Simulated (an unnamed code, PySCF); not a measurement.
Complex: CH4O (SMILES CO) (first 6 atoms) with CH4O (SMILES CO); geometry from B3LYP-D3(BJ)/def2-TZVP, rigid monomers moved along the line of their centres of mass till O2···H12 is 2.62 Å.
(charge 0, multiplicity 1):
```xyz
12

C      0.3047    -0.5928    -0.1516
O     -0.6332     0.2390     0.5350
H      0.0647    -1.6530    -0.0359
H      1.2762    -0.4058     0.3010
H      0.3547    -0.3419    -1.2145
H     -1.5125     0.0886     0.1731
C      0.5654     0.5281     4.6707
O     -0.1249    -0.5006     3.9879
H      1.4753     0.8413     4.1431
H      0.8567     0.1374     5.6460
H     -0.0609     1.4143     4.8305
H     -0.3751    -0.1716     3.1096
```

Interaction energies are E(AB) − E(A) − E(B) at the monomers' geometry in the complex; basis-set methods are counterpoise corrected.

Cores are frozen in the correlated methods.

Codes used: the unnamed code with Gaussian orbitals; PySCF for the dispersion terms.

PBE/def2-TZVPPD gives -132.8 meV for the interaction energy.

Where do these levels fall relative to PBE: PBE-D3(BJ)/def2-TZVPPD, r2SCAN/def2-TZVPPD, B3LYP/def2-TZVPPD, wB97M-V/def2-TZVPPD, MP2/aug-cc-pVDZ, CCSD(T)/aug-cc-pVDZ.

PBE-D3(BJ)/def2-TZVPPD -21.1; r2SCAN/def2-TZVPPD -3.0; B3LYP/def2-TZVPPD 13.8; wB97M-V/def2-TZVPPD -12.4; MP2/aug-cc-pVDZ -10.0; CCSD(T)/aug-cc-pVDZ -10.0 meV. 1 of 6 lie above PBE; the widest gap is to PBE-D3(BJ)/def2-TZVPPD.
